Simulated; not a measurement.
A nudged elastic band was laid between two geometries of H2S + H6Si2 (11 atoms, charge 0, multiplicity 1).

Method: RKS PBE-D4/def2-SVP.

```
movable images  : 9
climbing image  : yes
spring          : 5.0 eV/Å²
optimiser       : quadratic models (default)
start path      : through a guess of the saddle point
force threshold : 0.03 eV/Å
iteration limit : 60
end points      : relaxed
```

Initial state:

```xyz
11
Properties=species:S:1:pos:R:3
Si 0.396 -0.071 -0.006
Si 0.202 -0.093 2.345
H -0.734 -1.182 2.802
H 1.546 -0.359 2.975
H -0.298 1.228 2.867
H 1.827 -0.331 -0.404
H -0.011 1.260 -0.576
H -0.452 -1.151 -0.627
S -3.035 0.480 0.907
H -3.150 -0.829 0.553
H -3.169 0.176 2.227
```

Final state:

```xyz
11
Properties=species:S:1:pos:R:3
Si -0.421 0.204 -0.820
Si -0.325 -0.416 3.270
H -0.746 -0.626 4.698
H 1.136 -0.735 3.127
H -0.588 1.004 2.863
H 0.564 0.050 0.309
H 0.084 1.233 -1.788
H -0.560 -1.124 -1.513
S -2.324 0.973 -0.142
H -2.580 -0.093 0.669
H -1.120 -1.342 2.388
```

(1) Which bonds break or form, and what moves?

(2) What energy profile does the band end with?

(3) What is the geometry of the highest image?

Answers

(1) Bonds broken: Si1–Si2, S9–H11. Bonds formed: Si1–S9, Si2–H11. H2S + H6Si2 becomes H4SSi + H4Si.

(2) The run converged. The highest image is number 5 of 0 to 10, 185.7 kJ/mol above the first end and 218.7 kJ/mol above the last; the last end lies 33.0 kJ/mol below the first. Neighbouring images differ by up to 2.0 eV, so the band resolves the path poorly. A vibrational analysis at the climbing image gives one clearly imaginary mode, 989i cm⁻¹: a first-order saddle point. The orbitals stay closed-shell, which can raise the energy where a bond breaks towards radicals; this wasn't checked here.

```
image  path coordinate (Å)  energy (kJ/mol)  Si1–Si2 (Å)  S9–H11 (Å)  Si1–S9 (Å)
    0                 0.00              0.0         2.36        1.36        3.59
    1                 1.07              1.9         2.36        1.36        3.62
    2                 2.14              3.2         2.35        1.36        3.69
    3                 3.20              5.7         2.36        1.36        3.65
    4                 4.27             45.3         2.38        1.38        3.18
    5                 5.34            185.7         2.64        1.79        2.55
    6                 6.96             -5.1         3.56        2.46        2.18
    7                 8.57            -32.0         4.28        3.23        2.16
    8                10.19            -32.3         4.08        3.37        2.16
    9                11.81            -32.5         4.03        3.44        2.16
   10                13.43            -33.0         4.14        3.63        2.16
```

(3) 
```xyz
11
Properties=species:S:1:pos:R:3
Si -0.318 0.085 0.017
Si -0.110 0.027 2.643
H -1.113 0.080 3.772
H 0.677 -1.249 2.746
H 0.783 1.233 2.711
H 1.154 -0.016 0.438
H -0.487 1.508 -0.418
H -0.387 -1.003 -1.020
S -2.844 -0.089 0.310
H -2.786 -1.445 0.440
H -1.448 -0.004 1.423
```

Time of the run: 7.1 min on 2 threads of Arm Neoverse V2 (shared host), peak memory 0.14 GiB.
